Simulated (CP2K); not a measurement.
# triplet SO2: a chain of runs, part 2 of 2

CP2K 2026.2.

### 5 Energy and forces at UB3LYP/TZV2PX-MOLOPT-GTH (core potential, admm exchange PBEX, admm type ADMM2) (run 9)

job.inp

```
&GLOBAL
  PROJECT job
  RUN_TYPE ENERGY_FORCE
  PRINT_LEVEL MEDIUM
&END GLOBAL
&FORCE_EVAL
  METHOD QS
  &DFT
    BASIS_SET_FILE_NAME BASIS_MOLOPT
    BASIS_SET_FILE_NAME BASIS_ADMM_UZH
    POTENTIAL_FILE_NAME POTENTIAL_UZH
    MULTIPLICITY 3
    LSD T
    &QS
      METHOD GPW
      EPS_DEFAULT 1.0E-10
    &END QS
    &MGRID
      CUTOFF 400
      REL_CUTOFF 50
      NGRIDS 4
    &END MGRID
    &POISSON
      PERIODIC NONE
      POISSON_SOLVER MULTIPOLE
    &END POISSON
    &SCF
      SCF_GUESS ATOMIC
      EPS_SCF 1.0E-06
      MAX_SCF 40
      &OT
        MINIMIZER DIIS
        PRECONDITIONER FULL_SINGLE_INVERSE
      &END OT
      &OUTER_SCF
        EPS_SCF 1.0E-06
        MAX_SCF 8
      &END OUTER_SCF
    &END SCF
    &XC
      &XC_FUNCTIONAL
        &HYB_GGA_XC_B3LYP
        &END HYB_GGA_XC_B3LYP
      &END XC_FUNCTIONAL
      &HF
        FRACTION 0.2
        &SCREENING
          EPS_SCHWARZ 1.0E-09
        &END SCREENING
        &MEMORY
          MAX_MEMORY 1750
        &END MEMORY
      &END HF
    &END XC
    &AUXILIARY_DENSITY_MATRIX_METHOD
      ADMM_TYPE ADMM2
      EXCH_CORRECTION_FUNC PBEX
    &END AUXILIARY_DENSITY_MATRIX_METHOD
    # extra output
    &PRINT
      &MOMENTS
        PERIODIC F
        REFERENCE COM
        MAX_MOMENT 1
      &END MOMENTS
      &MO_CUBES
        NLUMO 1
        NHOMO -1
        WRITE_CUBE F
      &END MO_CUBES
      &HIRSHFELD OFF
      &END HIRSHFELD
    &END PRINT
  &END DFT
  # atoms, cell and kinds
  &SUBSYS
    &CELL
      ABC 9.9 9.8 8.9
      PERIODIC NONE
    &END CELL
    &COORD
      O     -0.970250     0.629650    -0.459050
      S      0.280030     0.371410     0.194090
      O      0.690220    -1.001060     0.264960
    &END COORD
    &TOPOLOGY
      &CENTER_COORDINATES
      &END CENTER_COORDINATES
    &END TOPOLOGY
    &KIND O
      BASIS_SET ORB TZV2PX-MOLOPT-GTH-q6
      BASIS_SET AUX_FIT admm-tzp-q6
      POTENTIAL GTH-PBE0-q6
    &END KIND
    &KIND S
      BASIS_SET ORB TZV2PX-MOLOPT-GTH-q6
      BASIS_SET AUX_FIT admm-tzp-q6
      POTENTIAL GTH-PBE0-q6
    &END KIND
  &END SUBSYS
  &PRINT
    &FORCES ON
    &END FORCES
  &END PRINT
&END FORCE_EVAL
```

On the command line:

```sh
$ OMP_NUM_THREADS=2 cp2k.psmp -i job.inp -o job.out
```

Log (excerpt; [...] marks lines left out):

```text
CP2K| version string:                                       CP2K version 2026.2
[...]
 GLOBAL| Method name                                                        CP2K
[...]
 GLOBAL| Run type                                                   ENERGY_FORCE
[...]
 DFT| Spin unrestricted (spin-polarized) Kohn-Sham calculation               UKS
 DFT| Multiplicity                                                             3
[...]
 DFT| Charge                                                                   0
[...]
 FUNCTIONAL| HYB_GGA_XC_B3LYP:
[...]
 QS| Method:                                                                 GPW
[...]
 QS| Density cutoff [a.u.]:                                                200.0
[...]
 QS| Relative density cutoff [a.u.]:                                        25.0
[...]
                             - Atoms:                                          3
[...]
                             - Spherical basis functions:                     87
[...]
 Number of electrons:                                                         10
[...]
     1 OT DIIS     0.80E-01    2.3     0.08598271       -40.7410040755 -4.07E+01
[...]
     1 OT DIIS     0.80E-01    4.3     0.00000084       -42.1558941145 -9.70E-10
  *** SCF run converged in     1 steps ***
[...]
  Overlap energy of the core charge distribution:               0.00000088807706
  Self energy of the core charge distribution:               -106.26577252987785
  Core Hamiltonian energy:                                     29.26486961904001
  Hartree energy:                                              44.12913444929352
  Exchange-correlation energy:                                 -7.64520897932268
  Hartree-Fock Exchange energy:                                -1.63891756167954
  Total energy:                                               -42.15589411446948
[...]
                     Mulliken Population Analysis
 #  Atom  Element  Kind  Atomic population (alpha,beta) Net charge  Spin moment
       1     O        1         3.379183     2.833789    -0.212972     0.545394
       2     S        2         3.241648     2.333018     0.425333     0.908630
       3     O        1         3.379169     2.833193    -0.212361     0.545976
[...]
  Dipole moment [Debye]
    X=  0.7961075E+00 Y=  0.1057537E+01 Z=  0.5533670E+00  Total=      1.4347082
[...]
 HOMO - LUMO gap [eV] :    2.806751
[...]
 ENERGY| Total FORCE_EVAL ( QS ) energy [hartree]            -42.155894114553540
[...]
```

It took 4.3 min on 2 threads of AMD EPYC 9R45 (Zen 5), shared host; peak memory 1.3 GiB.

### 6 The series

```csv
run,level,iteration cap,solver,partner,energy (Eh),dipole moment (D),HOMO energy (eV),LUMO energy (eV),wall time
1,"UB3LYP/SZV-MOLOPT-GTH (core potential, admm exchange PBEX, admm type ADMM2)",40,OT,triplet,-41.783828,2.60,-4.91,-4.32,72 s
2,"B3LYP/DZVP-MOLOPT-GTH (core potential, admm exchange PBEX, admm type ADMM2)",100,DIAG,base,-42.249917,1.92,-9.30,-3.59,23 s
3,"UB3LYP/DZVP-MOLOPT-GTH (core potential, admm exchange PBEX, admm type ADMM2)",40,OT,triplet,-42.132403,1.52,-6.01,–,4.9 min
4,"B3LYP/TZVP-MOLOPT-GTH (core potential, admm exchange PBEX, admm type ADMM2)",100,DIAG,base,-42.256210,1.81,-9.42,-3.71,24 s
5,"UB3LYP/TZVP-MOLOPT-GTH (core potential, admm exchange PBEX, admm type ADMM2)",40,OT,triplet,-42.138191,1.40,-6.11,–,3.3 min
6,"B3LYP/TZV2P-MOLOPT-GTH (core potential, admm exchange PBEX, admm type ADMM2)",100,DIAG,base,-42.260150,1.82,-9.43,-3.73,22 s
7,"UB3LYP/TZV2P-MOLOPT-GTH (core potential, admm exchange PBEX, admm type ADMM2)",40,OT,triplet,-42.142338,1.40,-6.12,–,1.8 min
8,"B3LYP/TZV2PX-MOLOPT-GTH (core potential, admm exchange PBEX, admm type ADMM2)",100,DIAG,base,-42.272350,1.89,-9.41,-3.74,22 s
9,"UB3LYP/TZV2PX-MOLOPT-GTH (core potential, admm exchange PBEX, admm type ADMM2)",40,OT,triplet,-42.155894,1.43,-6.15,–,4.3 min
```

Convergence of the HOMO energy of singlet SO2 with the basis set, against the last point:

| basis set | from the last (eV) | wall time |
| --- | --- | --- |
| DZVP-MOLOPT-GTH | +0.1196 | 23 s |
| TZVP-MOLOPT-GTH | -0.0006 | 24 s |
| TZV2P-MOLOPT-GTH | -0.0115 | 22 s |
| TZV2PX-MOLOPT-GTH | +0.0000 | 22 s |

Convergence of the total energy of singlet SO2 with the basis set, against the last point:

```csv
basis set,from the last (mEh),wall time
DZVP-MOLOPT-GTH,+22.433,23 s
TZVP-MOLOPT-GTH,+16.141,24 s
TZV2P-MOLOPT-GTH,+12.200,22 s
TZV2PX-MOLOPT-GTH,+0.000,22 s
```

### 7 Results

The summary covers parts 1 to 2.

| quantity | value |
| --- | --- |
| run 9, UB3LYP/TZV2PX-MOLOPT-GTH: total energy | -42.15589 Eh |
| run 9, UB3LYP/TZV2PX-MOLOPT-GTH: dipole moment | 1.43 D |
| run 9, UB3LYP/TZV2PX-MOLOPT-GTH: HOMO energy (highest over α and β) | -6.15 eV |
| run 9, UB3LYP/TZV2PX-MOLOPT-GTH: ⟨S²⟩ | 2.014 |
| run 9, UB3LYP/TZV2PX-MOLOPT-GTH: largest force on an atom | 3.710 eV/Å |
| vertical energy of the triplet above the singlet, B3LYP/DZVP-MOLOPT-GTH | 3.198 eV |
| vertical energy of the triplet above the singlet, B3LYP/TZVP-MOLOPT-GTH | 3.211 eV |
| vertical energy of the triplet above the singlet, B3LYP/TZV2P-MOLOPT-GTH | 3.206 eV |
| vertical energy of the triplet above the singlet, B3LYP/TZV2PX-MOLOPT-GTH | 3.169 eV |

What this shows: For the HOMO energy of singlet SO2 to stay within 0.1 eV of the last point, TZVP-MOLOPT-GTH is the first point of the series from which all later ones do (24 s against 22 s). For the HOMO energy of singlet SO2 to stay within 0.02 eV of the last point, TZVP-MOLOPT-GTH is the first point of the series from which all later ones do (24 s against 22 s). Over runs 1, 3, 5, 7, 9 the dipole moment (its size) runs from 1.40 D (UB3LYP/TZV2P-MOLOPT-GTH) to 2.60 D (UB3LYP/SZV-MOLOPT-GTH). In run 1 the basis is minimal, so the values are rough. All runs together took 17 min, the longest 4.9 min.
